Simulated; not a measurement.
# Cohesive energy of B20 (FeSi-type) RuSi at several levels of theory

No measured value is used here.

| level (code) | value (eV/atom) | cell (Å³/atom) |
|---|---|---|
| LDA | 7.73 | 12.68 |
| PBE | 6.29 | 13.28 |
| PBEsol | 7.06 | 12.89 |
| r²SCAN | 6.14 | 13.02 |
| HSE06 | 5.80 | 12.84 |
| PBE0 | 5.80 | 12.84 |

HSE06, PBE0: the free atom's electronic state is in doubt. Each level is taken at its own relaxed cell. Cutoffs and k meshes differ between the levels. The program's density-functional and Hartree–Fock values are scalar-relativistic unless marked +SOC, with PAW data made under PBE.

The program is a first-principles code.
